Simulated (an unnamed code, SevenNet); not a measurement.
CsCl-type TlCl: bulk modulus by level of theory

No measured value is used here.

| level (code) | value (GPa) | cell (Å³/atom) |
|---|---|---|
| SevenNet-0 (SevenNet) | 23.9 | 29.57 |
| LDA (unnamed code) | 37.6 | 25.20 |
| PBE (unnamed code) | 22.1 | 29.65 |
| PBE+SOC (unnamed code) | 22.5 | 29.45 |
| PBEsol (unnamed code) | 30.0 | 26.77 |
| PBEsol+SOC (unnamed code) | 30.6 | 26.58 |
| HSE06 (unnamed code) | … | 29.28 |
| PBE0 (unnamed code) | … | 29.12 |

**Question.** Fill in the missing entries.

**Answer.** 
- HSE06 (unnamed code), value (GPa): 22.8
- PBE0 (unnamed code), value (GPa): 23.5

Density-functional levels without +SOC have no spin–orbit coupling. Each level is taken at its own relaxed cell. Cutoffs and k meshes differ between the levels. The unnamed code's density-functional and Hartree–Fock values are scalar-relativistic unless marked +SOC, with PAW data made under PBE.

Machine-learned potentials (SevenNet-0) are trained on DFT data, which may include these solids.
